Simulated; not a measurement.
Steps of a relaxation of `CC(F)=C=N` with RKS PBE-D4/def2-SVP.

```sh
$ dft run in.yaml --threads 2 --pin off --events-out ev --progress --plain --max-ram 4352MiB
```

```yaml
crystal:
  periodic: [false, false, false]
  atoms:
    - {symbol: C, position_ang: [0.094700, -1.220200, -0.635600]}
    - {symbol: C, position_ang: [0.405000, -0.021800, 0.218900]}
    - {symbol: F, position_ang: [1.568200, -0.051800, 0.846400]}
    - {symbol: C, position_ang: [-0.276100, 1.033200, 0.396100]}
    - {symbol: N, position_ang: [-1.037500, 1.950600, 0.539400]}
    - {symbol: H, position_ang: [-0.872100, -1.638400, -0.294500]}
    - {symbol: H, position_ang: [0.873000, -1.919500, -0.630700]}
    - {symbol: H, position_ang: [-0.063800, -0.836100, -1.689500]}
    - {symbol: H, position_ang: [-0.602800, 2.657800, 1.232500]}
basis:
  gaussian: {orbitals: def2-SVP}
hamiltonian: {xc: pbe, dispersion: d4}
relax: {f_tol: 0.03, max_steps: 200}
```

Positions (Å) and forces (eV/Å) along the path, 14 of 18 steps:

```xyz
9
step=1 energy=-7365.2827 eV
C     0.095   -1.220   -0.636   -2.685    2.696   -0.884
C     0.405   -0.022    0.219    1.397   -4.304   -1.554
F     1.568   -0.052    0.846    2.774   -0.084    1.357
C    -0.276    1.033    0.396   -1.354    0.430   -0.377
N    -1.038    1.951    0.539   -0.153    4.545    2.241
H    -0.872   -1.638   -0.294    0.060   -0.530   -0.173
H     0.873   -1.919   -0.631    1.681   -1.455    0.228
H    -0.064   -0.836   -1.690    0.097   -0.658    0.387
H    -0.603    2.658    1.232   -1.818   -0.639   -1.225
9
step=4 energy=-7367.0000 eV
C     0.024   -1.207   -0.620   -0.011    0.044    0.157
C     0.447   -0.049    0.254    0.011    1.063   -0.219
F     1.744   -0.088    0.721   -0.148   -0.150   -0.319
C    -0.158    1.153    0.387   -0.855    0.159   -0.098
N    -0.777    2.252    0.446    2.458   -1.776   -2.538
H    -0.917   -1.705   -0.305    0.064    0.059    0.103
H     0.843   -1.953   -0.576   -0.073   -0.035    0.078
H    -0.097   -0.922   -1.691    0.041    0.068    0.187
H    -1.019    2.473    1.366   -1.486    0.568    2.648
9
step=5 energy=-7367.2927 eV
C     0.021   -1.195   -0.604    0.067    0.051   -0.142
C     0.502   -0.015    0.191    0.123    0.344   -0.017
F     1.792   -0.109    0.652   -0.154   -0.040   -0.063
C    -0.120    1.156    0.372   -0.106   -0.251    0.176
N    -0.678    2.262    0.469   -0.053   -0.041    0.435
H    -0.951   -1.621   -0.275    0.065    0.121    0.078
H     0.793   -1.988   -0.517   -0.094    0.046    0.019
H    -0.069   -0.927   -1.680   -0.019   -0.136    0.030
H    -1.201    2.391    1.376    0.172   -0.093   -0.516
9
step=6 energy=-7367.2959 eV
C     0.024   -1.176   -0.614   -0.064    0.026   -0.110
C     0.543    0.010    0.147    0.237    0.006   -0.003
F     1.813   -0.127    0.647   -0.124   -0.028    0.011
C    -0.089    1.160    0.379    0.014   -0.239    0.206
N    -0.632    2.265    0.511   -0.846    0.180    0.501
H    -0.957   -1.538   -0.232    0.119    0.061   -0.065
H     0.762   -1.996   -0.496   -0.061    0.050    0.017
H    -0.079   -0.968   -1.702   -0.009   -0.056    0.077
H    -1.297    2.322    1.343    0.735   -0.001   -0.633
9
step=7 energy=-7367.3186 eV
C     0.028   -1.173   -0.619   -0.069   -0.021    0.008
C     0.538    0.009    0.152    0.178    0.047   -0.036
F     1.805   -0.123    0.660   -0.095    0.008   -0.070
C    -0.103    1.154    0.379   -0.023   -0.117    0.129
N    -0.665    2.255    0.491   -0.258    0.042    0.328
H    -0.951   -1.534   -0.238    0.051    0.015   -0.059
H     0.764   -1.993   -0.495   -0.034    0.010    0.018
H    -0.075   -0.974   -1.708    0.017    0.010    0.065
H    -1.252    2.333    1.361    0.234    0.007   -0.383
9
step=8 energy=-7367.3260 eV
C     0.027   -1.172   -0.613   -0.005    0.051   -0.025
C     0.543    0.019    0.143    0.201   -0.174   -0.027
F     1.827   -0.116    0.608   -0.169    0.128   -0.056
C    -0.111    1.151    0.389    0.026    0.014    0.124
N    -0.683    2.249    0.499   -0.173   -0.084    0.263
H    -0.974   -1.502   -0.268   -0.016    0.038   -0.024
H     0.734   -2.008   -0.447   -0.010   -0.004    0.050
H    -0.023   -0.990   -1.707   -0.016   -0.010   -0.017
H    -1.251    2.323    1.378    0.161    0.041   -0.289
9
step=9 energy=-7367.3359 eV
C     0.029   -1.164   -0.607    0.011   -0.268   -0.070
C     0.573    0.043    0.109    0.223   -0.517   -0.045
F     1.900   -0.080    0.460   -0.525    0.369   -0.095
C    -0.131    1.130    0.422    0.286    0.136    0.095
N    -0.746    2.207    0.529   -0.027   -0.155    0.186
H    -1.044   -1.361   -0.348    0.403    0.108   -0.208
H     0.633   -2.061   -0.294   -0.323    0.414   -0.087
H     0.132   -1.063   -1.723   -0.096   -0.089    0.397
H    -1.256    2.303    1.436    0.048    0.001   -0.172
9
step=10 energy=-7367.3603 eV
C     0.028   -1.168   -0.605    0.168    0.073    0.177
C     0.566    0.029    0.126    0.296   -0.184   -0.214
F     1.915   -0.041    0.405   -0.613    0.203   -0.046
C    -0.136    1.119    0.439    0.230    0.136   -0.031
N    -0.759    2.194    0.531    0.093   -0.287    0.118
H    -1.045   -1.334   -0.398   -0.062    0.037   -0.037
H     0.589   -2.059   -0.258   -0.054   -0.059    0.015
H     0.171   -1.084   -1.704    0.013    0.001    0.011
H    -1.240    2.298    1.447   -0.071    0.079    0.007
9
step=12 energy=-7367.3884 eV rejected
C     0.037   -1.167   -0.589   -0.274   -0.584   -0.337
C     0.589    0.082   -0.009    0.324    0.255    0.243
F     1.948    0.091    0.150   -0.130    0.002   -0.002
C    -0.119    1.121    0.442   -0.220    0.033   -0.004
N    -0.806    2.137    0.645    0.033   -0.165   -0.127
H    -1.087   -1.109   -0.636    0.616   -0.125   -0.022
H     0.336   -2.067    0.036   -0.222    0.554   -0.411
H     0.438   -1.324   -1.639   -0.268    0.029    0.613
H    -1.247    2.189    1.584    0.139    0.001    0.048
9
step=13 energy=-7367.4118 eV
C     0.038   -1.172   -0.597   -0.076   -0.192   -0.056
C     0.576    0.068    0.026    0.193    0.044    0.121
F     1.930    0.071    0.228   -0.132    0.049   -0.093
C    -0.140    1.114    0.436   -0.113    0.021   -0.030
N    -0.820    2.140    0.608    0.154    0.041    0.050
H    -1.073   -1.175   -0.590    0.141    0.001   -0.021
H     0.399   -2.071   -0.043   -0.078    0.111   -0.078
H     0.380   -1.268   -1.656   -0.032   -0.003    0.148
H    -1.201    2.246    1.570   -0.057   -0.072   -0.041
9
step=15 energy=-7367.4204 eV
C     0.039   -1.179   -0.596   -0.006   -0.021    0.061
C     0.568    0.083   -0.001    0.004   -0.013   -0.004
F     1.923    0.127    0.147    0.061   -0.020   -0.006
C    -0.153    1.115    0.433   -0.018   -0.047   -0.011
N    -0.816    2.142    0.649    0.038    0.036   -0.185
H    -1.063   -1.150   -0.678   -0.031    0.031   -0.034
H     0.310   -2.061    0.026    0.031    0.027   -0.006
H     0.464   -1.340   -1.610   -0.010    0.005   -0.003
H    -1.183    2.217    1.613   -0.071    0.003    0.188
9
step=16 energy=-7367.4208 eV
C     0.037   -1.177   -0.593   -0.014   -0.017   -0.015
C     0.576    0.081    0.001    0.025    0.014    0.010
F     1.931    0.117    0.153   -0.010   -0.021    0.007
C    -0.146    1.115    0.434    0.001   -0.006    0.002
N    -0.809    2.144    0.644   -0.059   -0.019   -0.032
H    -1.068   -1.143   -0.663    0.035    0.002   -0.002
H     0.324   -2.060    0.020   -0.012    0.039   -0.020
H     0.446   -1.332   -1.616   -0.009    0.000    0.029
H    -1.203    2.209    1.603    0.042    0.009    0.021
9
step=17 energy=-7367.4208 eV rejected
C     0.037   -1.174   -0.592   -0.011   -0.011   -0.023
C     0.580    0.087   -0.010    0.047   -0.034    0.035
F     1.935    0.116    0.148   -0.024   -0.002   -0.013
C    -0.143    1.118    0.425    0.021   -0.040    0.045
N    -0.814    2.137    0.648   -0.091    0.086   -0.042
H    -1.067   -1.133   -0.671    0.024    0.003   -0.001
H     0.312   -2.050    0.034   -0.007    0.015   -0.010
H     0.452   -1.343   -1.609    0.001   -0.008   -0.003
H    -1.203    2.196    1.610    0.042   -0.010    0.011
9
step=18 energy=-7367.4215 eV
C     0.038   -1.176   -0.593   -0.011   -0.011    0.006
C     0.576    0.081    0.001    0.008    0.005    0.004
F     1.932    0.115    0.155   -0.011    0.000   -0.007
C    -0.148    1.114    0.432    0.009    0.005    0.008
N    -0.817    2.139    0.641   -0.021    0.010    0.014
H    -1.067   -1.141   -0.664    0.015   -0.001    0.000
H     0.324   -2.058    0.020   -0.011    0.004   -0.007
H     0.447   -1.332   -1.615    0.005    0.002    0.005
H    -1.196    2.212    1.606    0.017   -0.015   -0.023
```

It took 25 s on 2 threads of an Arm Neoverse V2 on a shared host, with 0.12 GiB of host memory at the peak.
